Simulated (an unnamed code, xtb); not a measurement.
Donors bound to Zr(F)4. Isolated molecules, 0 K electronic values unless said otherwise. One relaxed conformer stands for each flexible species; it need not be the lowest. Strings in code marks are SMILES.

Quantity: electronic binding energy of the ligand (relaxed singlet parts, no counterpoise or zero-point term), in kcal/mol.

Level 1: frozen-core MP2/def2-TZVPP // BP86-D3(BJ)/def2-SVP (unnamed code)
Level 2: HF/def2-TZVPP // BP86-D3(BJ)/def2-SVP (unnamed code)
Level 3: GFN2-xTB (xtb)

```csv
species,level 1,level 2,level 3
H2O: [Zr(F)4(H2O)],19.8,17.4,42.9
CH3CN: [Zr(F)4(CH3CN)],19.8,16.6,42.9
CH3OH: [Zr(F)4(CH3OH)],23.0,19.5,48.8
```
